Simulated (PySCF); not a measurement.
Species: C₄H₉P.
Atom-mapped SMILES: `[H]/[P:5]=[C:3](\[CH2:2][CH3:1])[CH3:4]` (hydrogens: H6, H7, H8 on C1; H9, H10 on C2; H11, H12, H13 on C4; H14 on P5)

The dihedral C1–C2–C3–C4 (about C2–C3) is held at set values while the rest relaxes with GFN2-xTB, each point from its own start; single points follow at PBE0/pcSseg-1 (PySCF, gas phase, no added dispersion term).

**Question.** Give the torsional profile, with energies above the lowest point.

**Answer.** 
| dihedral (°) | PBE0/pcSseg-1 (kJ/mol) | GFN2-xTB (kJ/mol) | dipole (D) | C1···C4 (Å) | C2–C3 (Å) | C1–C2–C3 (°) | C2–C3–C4 (°) | HOMO (eV) | LUMO (eV) |
| --- | --- | --- | --- | --- | --- | --- | --- | --- | --- |
| 0 | 11.4 | 7.3 | 2.12 | 2.90 | 1.507 | 115.9 | 119.0 | -6.72 | -1.32 |
| 30 | 5.4 | 4.5 | 2.10 | 2.93 | 1.503 | 114.8 | 117.8 | -6.81 | -1.29 |
| 60 | 0.0 | 1.2 | 2.02 | 3.08 | 1.499 | 112.6 | 116.3 | -6.92 | -1.30 |
| 90 | 1.3 | 0.0 | 1.99 | 3.34 | 1.500 | 110.8 | 115.9 | -6.88 | -1.32 |
| 120 | 5.8 | 3.4 | 1.97 | 3.64 | 1.504 | 112.7 | 115.7 | -6.84 | -1.34 |
| 150 | 4.7 | 6.3 | 2.00 | 3.84 | 1.504 | 115.9 | 114.1 | -6.89 | -1.28 |
| 180 | 0.7 | 4.9 | 2.00 | 3.91 | 1.502 | 117.2 | 113.4 | -6.94 | -1.26 |
| 210 | 4.7 | 6.3 | 2.00 | 3.84 | 1.504 | 115.9 | 114.1 | -6.89 | -1.28 |
| 240 | 5.9 | 3.4 | 1.97 | 3.64 | 1.504 | 112.6 | 115.8 | -6.84 | -1.34 |
| 270 | 1.2 | 0.0 | 1.99 | 3.33 | 1.500 | 110.8 | 115.8 | -6.88 | -1.32 |
| 300 | 0.0 | 1.2 | 2.02 | 3.08 | 1.499 | 112.6 | 116.4 | -6.92 | -1.29 |
| 330 | 5.3 | 4.5 | 2.10 | 2.93 | 1.503 | 114.9 | 117.9 | -6.81 | -1.29 |

Each energy column counts from its own lowest point; dipole and orbital energies are those of PBE0/pcSseg-1.

**Question.** Where are the low and high points of the PBE0/pcSseg-1 curve on this grid?

**Answer.** Below both neighbours: 60° (synclinal, 0.0), 180° (antiperiplanar, 0.7), 300° (synclinal, 0.0). Above both neighbours: 0° (11.4), 120° (5.8), 240° (5.9) kJ/mol. The highest point lies 11.4 kJ/mol above the lowest; in GFN2-xTB the span is 7.3, with the lowest point at 90° and 270°.

**Question.** How much does C2–C3 change along the scan?

**Answer.** From 1.499 Å (at 60° and 300°) to 1.507 Å (at 0°).

**Question.** What dipole would a 298 K Boltzmann average over these twelve points give?

**Answer.** With weights exp(−E/RT), √⟨μ²⟩ = 2.01 D, against 2.02 D at 300°. Weights in order of angle: 0, 2, 21, 13, 2, 3, 16, 3, 2, 13, 21, 2 %.

Timing: 12 timed runs behind this (PBE0/pcSseg-1 NMR shielding; inputs of 14 atoms) needed 8.7 to 49 s of wall time each (median 17 s), on one thread of various Arm Neoverse and Intel Xeon processors (where recorded). Some hosts were shared with other jobs, which can slow a run.
